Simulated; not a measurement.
This script for the interaction energy of a dimer with the counterpoise correction of H3N, SMILES N with the program, Python API holds a mistake.

Script `dimer_h3n.py`:
```python
# -*- coding: utf-8 -*-
"""Binding of a H3N dimer at a trial geometry."""

from dataclasses import dataclass

import dft as az
import numpy as np


@dataclass(frozen=True)
class Settings:
    basis: str = "cc-pVDZ"
    method: str = "mp2"


cfg = Settings()

FIRST = [
    ("N", (-0.0682, 0.2428, 0.1081)),
    ("H", (0.4919, -0.3005, 0.7534)),
    ("H", (-0.892, -0.3006, -0.1184)),
    ("H", (0.4682, 0.3583, -0.7431)),
]
SECOND = [
    ("N", (1.1227, -0.8409, -3.2814)),
    ("H", (1.2649, -0.5312, -2.3279)),
    ("H", (2.0053, -0.7516, -3.7695)),
    ("H", (0.4646, -0.2059, -3.7163)),
]

def energy(atoms, ghosts=()):
    molecule = az.Crystal.molecule()
    for symbol, xyz in atoms:
        molecule = molecule.atom(symbol, xyz)
    calc = (
        molecule.calculation()
        .basis(gaussian=cfg.basis)
        .correlation(cfg.method)
    )
    deck = calc.input()
    if ghosts:
        deck = deck.set(az.key.basis.gaussian.ghost_atoms, [{"symbol": s, "position_ang": list(xyz)} for s, xyz in ghosts])
    return az.Session.from_dict(deck).plan().execute().report()["free_energy_ev"]


def main():
    # monomers in their own basis and in the basis of the dimer
    direction = np.array([0.343, -0.1645, -0.9248])
    print("shift (A)   counterpoise-corrected interaction (kJ/mol)")
    for shift in (-0.3, 0.0, 0.4, 1.0, 2.0):
        moved = [(s, tuple(np.round(np.array(xyz) + shift * direction, 4))) for s, xyz in SECOND]
        gain = energy(FIRST + moved) - energy(FIRST, moved) - energy(moved, FIRST)
        print(f"{shift:8.2f} {96.485332 * gain:14.3f}")


if __name__ == "__main__":
    main()
```

```console
$ python dimer_h3n.py
shift (A)   counterpoise-corrected interaction (kJ/mol)
Traceback (most recent call last):
  File "dimer_h3n.py", line 57, in <module>
    main()
    ~~~~^^
  File "dimer_h3n.py", line 52, in main
    gain = energy(FIRST + moved) - energy(FIRST, moved) - energy(moved, FIRST)
           ~~~~~~^^^^^^^^^^^^^^^
  File "dimer_h3n.py", line 43, in energy
    return az.Session.from_dict(deck).plan().execute().report()["free_energy_ev"]
           ~~~~~~~~~~~~~~~~~~~~~~~~~~~~~~~~~~~~~~~~~~~~~~~~~~^^
TypeError: 'dict' object is not callable
$ echo $?
1
```

What is wrong, and how is it mended?

The fault: report is a dict, not a method. Mended:

```diff
--- before
+++ after
@@ -42,3 +42,3 @@
         deck = deck.set(az.key.basis.gaussian.ghost_atoms, [{"symbol": s, "position_ang": list(xyz)} for s, xyz in ghosts])
-    return az.Session.from_dict(deck).plan().execute().report()["free_energy_ev"]
+    return az.Session.from_dict(deck).plan().execute().report["free_energy_ev"]
```

With that change:

Running `python dimer_h3n.py` prints:
```text
shift (A)   counterpoise-corrected interaction (kJ/mol)
   -0.30         10.756
    0.00          4.159
    0.40          1.291
    1.00          0.324
    2.00          0.086
```

The dimer is a generated trial pose of unrelaxed monomers, not a minimum, so the figure is no binding energy, and the basis set is small. The whole script took 2.5 s on 1 thread of Arm Neoverse V2, with other jobs on the host, peak memory 0.16 GiB.

(A comment or docstring line of the script was reworded after the run, the code is as it ran; lines on the test bed's own set-up are left out of the output.)
